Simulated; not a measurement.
A geometry optimisation was started from the structure below. SiH2, start shape: linear; pre-relaxed with frozen-core CCSD(T)/cc-pVDZ. The geometry shown is the pre-relaxed one.

```xyz
3

Si     0.0000     0.0000     0.0000
H      0.0000     0.0000     1.4664
H      0.0000     0.0000    -1.4664
```
Charge 0, spin multiplicity 1.

### Question
Describe the outcome of relaxing it with frozen-core full CI/cc-pVDZ, restricted.

### Answer
After 2 energy evaluations the energy has fallen by 0.000 eV and the intended bonds are there, in a shape that is linear. The end point (D∞h): saddle of order 2, 1439i, 1439i cm⁻¹. The lowest imaginary mode moves mainly H2, H3. The symmetry of the start probably held the run here.
Displaced along the imaginary mode, the structure relaxes by a further 2.88 eV and now the bonds are those of the previous point, in a shape that is bent, 92° (now against before: H–Si 1.53 against 1.47 Å; sorted bond angles differing by up to 88°). The end point (C2v): minimum.

Final distances Si1–H2 1.534 Å, Si1–H3 1.534 Å; angles at Si1 92°.

Full CI is exact only within this basis and frozen core, and gives the lowest state of the symmetry of its starting determinant. Bonds are judged by distance (1.2 times the sum of covalent radii, 1.32 for bridging hydrogen, 1.5 where pieces are held stiffly; atoms across a flat four-ring of two O, N, S or halogen bridges, and doubly bridged s-block atoms, are not joined).
